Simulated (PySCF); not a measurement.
Stepwise substitution at one centre (B Cl-CH3). All species are isolated molecules in the gas phase. Strings in code marks are SMILES.

The HOMO from two functionals at the same geometries (PBE0-D4/def2-TZVP), both in PySCF: PBE-D3(BJ)/def2-TZVP and B3LYP-D3(BJ)/def2-TZVP. B3LYP has the VWN-RPA correlation part, as in Gaussian. 

| species | PBE-D3(BJ)/def2-TZVP (eV) |
|---|---|
| 0 of 3 Cl replaced by CH3 (`ClB(Cl)Cl`) | -7.65 |
| 1 of 3 Cl replaced by CH3 (`CB(Cl)Cl`) | -7.51 |
| 2 of 3 Cl replaced by CH3 (`ClB(C)C`) | -6.90 |
| 3 of 3 Cl replaced by CH3 (`CB(C)C`) | -7.10 |

Problem. What does B3LYP-D3(BJ)/def2-TZVP give for each?

Solution. 
- 0 of 3 Cl replaced by CH3 (`ClB(Cl)Cl`): -8.79
- 1 of 3 Cl replaced by CH3 (`CB(Cl)Cl`): -8.66
- 2 of 3 Cl replaced by CH3 (`ClB(C)C`): -8.05
- 3 of 3 Cl replaced by CH3 (`CB(C)C`): -8.30
Over these rows, drawn at random from the members with no instability flagged (it was tested for open shells, ions and some series alone), PBE minus B3LYP-D3(BJ): mean +1.16 eV, from +1.14 eV to +1.20 eV.
